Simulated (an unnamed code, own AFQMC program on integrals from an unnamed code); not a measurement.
**Atomization energy of CH5AlFN, singlet**

```xyz
9

C    -0.2414    0.6727   -1.0650
N    -0.4855   -0.2859   -0.0102
Al    0.5482   -0.7388    1.3484
F     2.0282    0.0197    1.4793
H    -0.9864    1.4895   -1.0789
H     0.7453    1.1408   -0.9288
H    -0.2429    0.2103   -2.0693
H    -1.3900   -0.7393   -0.1031
H     0.1130   -1.8154    2.4104
```

Atoms in their ground-state spins without spin–orbit coupling (mostly on UHF) minus the molecule (RHF), without zero-point energy. The geometry is a stationary point, not shown to be a minimum.

Basis def2-TZVP. Only valence electrons are correlated. The unnamed code and our own AFQMC program on the same integrals; the CISD trial comes from CCSD amplitudes, and released means the phaseless constraint is let go. ± is one standard error of the sampling. The errors of all members are added in quadrature.

No full CI on the walks' own integrals is used here. The released AFQMC energy serves as the reference, which it does only where one determinant dominates, the energy is flat over the last release times and near the phaseless one (40 meV or 2 meV an electron, half that with transition metals). On small molecules, where full CI could be run and the noise was under 10 meV, such values lay within 10 meV of it in 19 cases of 20, a flattering rate, since the rule was set on those same cases; what remains of the bias isn't in the error bar. Each member takes its own surest rung, up to full CI.

The best estimate is CCSD(T) at the basis-set limit (CBS: def2-TZVPP and def2-QZVPP, with their diffuse functions for anions and beside diffuse sets, CCSD(T) itself extrapolated) plus the step from CCSD(T) to AFQMC with the constraint released in def2-TZVP. Rows without CBS are in def2-TZVP; B2PLYP and the wave-function rows carry a basis error of their own. Core correlation and relativity beyond core potentials are missing, and ± holds the sampling alone.

Cautions: CH₅AlFN (singlet): the released value is read at 0.60 1/Eh with a noise of 12 meV, more than in the cases checked (meV from the phaseless value at times in 1/Eh: 0 ± 7 at 0.20, -9 ± 9 at 0.40, -12 ± 12 at 0.60); other spins of the molecule weren't checked.

Best estimate: 3260.9 ± 1.2 kJ/mol.

```json
{"level": "HF", "atomization energy (kJ/mol)": "2360.7", "error against the best estimate (kJ/mol)": "-900.2 ± 1.2"}
{"level": "MP2", "atomization energy (kJ/mol)": "3181.3", "error against the best estimate (kJ/mol)": "-79.6 ± 1.2"}
{"level": "CCSD", "atomization energy (kJ/mol)": "3089.8", "error against the best estimate (kJ/mol)": "-171.1 ± 1.2"}
{"level": "CCSD(T)", "atomization energy (kJ/mol)": "3129.9", "error against the best estimate (kJ/mol)": "-131.0 ± 1.2"}
{"level": "ph-AFQMC/CISD", "atomization energy (kJ/mol)": "3130.0 ± 0.8", "error against the best estimate (kJ/mol)": "-131.0 ± 1.4"}
{"level": "released AFQMC", "atomization energy (kJ/mol)": "3130.0 ± 1.2", "error against the best estimate (kJ/mol)": "-130.9"}
{"level": "HF/CBS", "atomization energy (kJ/mol)": "2376.6", "error against the best estimate (kJ/mol)": "-884.3 ± 1.2"}
{"level": "MP2/CBS", "atomization energy (kJ/mol)": "3316.2", "error against the best estimate (kJ/mol)": "55.3 ± 1.2"}
{"level": "CCSD(T)/CBS", "atomization energy (kJ/mol)": "3261.1", "error against the best estimate (kJ/mol)": "0.2 ± 1.2"}
{"level": "PBE", "atomization energy (kJ/mol)": "3272.1", "error against the best estimate (kJ/mol)": "11.1 ± 1.2"}
{"level": "r2SCAN", "atomization energy (kJ/mol)": "3237.3", "error against the best estimate (kJ/mol)": "-23.6 ± 1.2"}
{"level": "PBE0", "atomization energy (kJ/mol)": "3212.1", "error against the best estimate (kJ/mol)": "-48.8 ± 1.2"}
{"level": "B3LYP", "atomization energy (kJ/mol)": "3227.6", "error against the best estimate (kJ/mol)": "-33.4 ± 1.2"}
{"level": "wB97M-V", "atomization energy (kJ/mol)": "3253.0", "error against the best estimate (kJ/mol)": "-7.9 ± 1.2"}
{"level": "B2PLYP", "atomization energy (kJ/mol)": "3209.0", "error against the best estimate (kJ/mol)": "-51.9 ± 1.2"}
```

Correlation beyond CCSD(T) changes it by less than twice the noise. Going to the basis-set limit adds 131.2 kJ/mol at CCSD(T). The perturbative (T) step is worth +40.1 kJ/mol. The functionals spread over 63.0 kJ/mol; wB97M-V and PBE come nearest and B2PLYP is 51.9 kJ/mol too low.

Best estimates are given only where the step beyond CCSD(T) is under 0.3 eV and no member's determinant is very poor (T1 over 0.05, or 0.07 for open shells, ⟨S²⟩ too high by 0.3, two states mixed), so the hardest cases are missing from such tables.

The functionals ran in a triple-zeta set and keep a basis error of their own, a few kJ/mol for each bond in atomization energies and more for double hybrids, so close places among them and the extrapolated levels can swap.

Each member of a difference takes its own highest rung, so a best estimate needn't equal the limit plus the step of one row. Released energies are given only where the last usable release times agree within the noise; a slower fall can still hide under it.

Time and hardware: timed runs behind this (inputs of 9 atoms), wall time on AMD EPYC 7R13 (Zen 3). For example: PBE/def2-TZVP in the unnamed code, 6.5 s on one thread; B3LYP/def2-TZVP in the unnamed code, 7.5 s on one thread; B2PLYP/def2-TZVP in the unnamed code, 9.5 s on one thread; r2SCAN/def2-TZVP in the unnamed code, 11 s on one thread; wB97M-V/def2-TZVP in the unnamed code, 21 s on one thread. The hosts were shared with other jobs. The unnamed code was a development build.
